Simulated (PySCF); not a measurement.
The numbers are results of PySCF with B3LYP-D3(BJ)/def2-TZVP, not measurements. Gas-phase values, no solvent. One relaxed conformer stands for a flexible species; it need not be the lowest. B3LYP has the VWN-RPA correlation part, as in Gaussian. Delta-SCF ions had no search for a lower state. Excitations are Tamm–Dancoff values on a coarser integration grid. The basis has no diffuse functions, so Rydberg states are missing or too high.

Reference species (SMILES): `CCC=C` (C–C–C–C torsion 120°) (neutral, multiplicity 1).

The HOMO is -7.15 eV and the T1 excitation (TDA) is 4.49 eV. The vertical ionisation energy (Delta-SCF) comes out as 9.64 eV.

Changed species: `C=CC` (X = H; the reference has X = methyl).

What does the change do to the HOMO, T1 excitation (TDA) and vertical ionisation energy (Delta-SCF)?

the HOMO is nearly the same; the T1 excitation (TDA) stays essentially unchanged; the vertical ionisation energy (Delta-SCF) rises by 0.14 eV, to 9.78 eV.
